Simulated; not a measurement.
Input file for the program: R-RI-MP2/aug-cc-pVTZ on H2O (SMILES O) with ghost functions, monomers drawn apart or pushed together. Files ending in .json are basis or fitting sets from the Basis Set Exchange.

Input:
```yaml
crystal:
  periodic: [false, false, false]
  atoms:
    - {symbol: O, position_ang: [0.03955864, 0.01408633, 2.25071087]}
    - {symbol: H, position_ang: [-0.82403909, -0.28675499, 2.56406671]}
    - {symbol: H, position_ang: [0.16675056, 0.91826852, 2.56812437]}
basis:
  gaussian:
    orbitals: aug-cc-pVTZ
    fitting: {mean_field: def2-universal-JKFIT, correlation: aug-cc-pVTZ-RIFIT.json}
    ghost_atoms:
      - {symbol: F, position_ang: [1.05791979, -0.78438271, 0.30186759]}
      - {symbol: B, position_ang: [0.02946766, 0.02507244, 0.57220025]}
      - {symbol: F, position_ang: [0.21096397, 1.34710422, 0.36965325]}
      - {symbol: F, position_ang: [-1.21322866, -0.46047264, 0.36873772]}
magnetization: {spin_polarized: false}
correlation: {method: mp2, electrons: outside_noble_gas}
scf: {lower_state_search: off}
```

It printed:

```
WARN dft: RAYON_NUM_THREADS=1 ignored (pool sized by the plan → 1); use --threads N
Functional definition: HF
these checks for a lower state are left out or cut short: stability, starts, cluster_reference, orbital_swaps, neighbouring_geometries, increment
integrals: 0.26 GiB planned
419 factors; integrals over basis functions are off by at most 8.9e-1 eV
mean field: 0.43 GiB planned
mean field evaluation 1: about -2067.8183 eV, gradient 3.4e1 eV
mean field evaluation 2: about -2068.9596 eV, gradient 2.2e1 eV
mean field evaluation 4: about -2069.6947 eV, gradient 3.3e-1 eV
mean field -2069.69519586 eV, -76.0598955581 hartree, gradient 1.0e-6 eV, S^2 0.000000; 0 other end points of the search recorded, 0 dependent functions left out
1 core orbitals not correlated
622 factors; their error is unknown
reference -2069.69519586 eV, -76.0598955581 hartree; 4, 4 occupied and 271, 271 virtual orbitals, 622 factors
second order -7.34358375 eV of doubles, -0.00000000 eV of singles
Total energy: -2077.03877961 eV, -76.3297672831 hartree
Checks for a lower state left out: stability, starts, cluster_reference, orbital_swaps, neighbouring_geometries, increment
```

The calculation finished and met its thresholds.

Cost: around 2.6 core-seconds (rough).
